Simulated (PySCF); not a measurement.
A run for PySCF: R-B3LYP/6-31G* on SiO, a point of a bond scan (R = 1.513 Å).

```python
from pyscf import gto, scf, dft, mp
from pyscf.data.elements import chemcore

mol = gto.M(
    atom='''
    Si   -0.00000000   -0.00000000   -0.55023826
    O     0.00000000    0.00000000    0.96291696
    ''',
    basis='6-31g*',
    cart=True,
    charge=0, spin=0, verbose=3, max_memory=1800)
mf = dft.RKS(mol, xc='b3lyp')
mf.conv_tol = 1e-8
mf.max_cycle = 100
mf.kernel()
if not mf.converged:
    mf = mf.newton().run(mf.mo_coeff, mf.mo_occ)
```

The log:

```
converged SCF energy = -364.719890024265
```

The run converged.

Cost: around 0.3 core-seconds (rough).
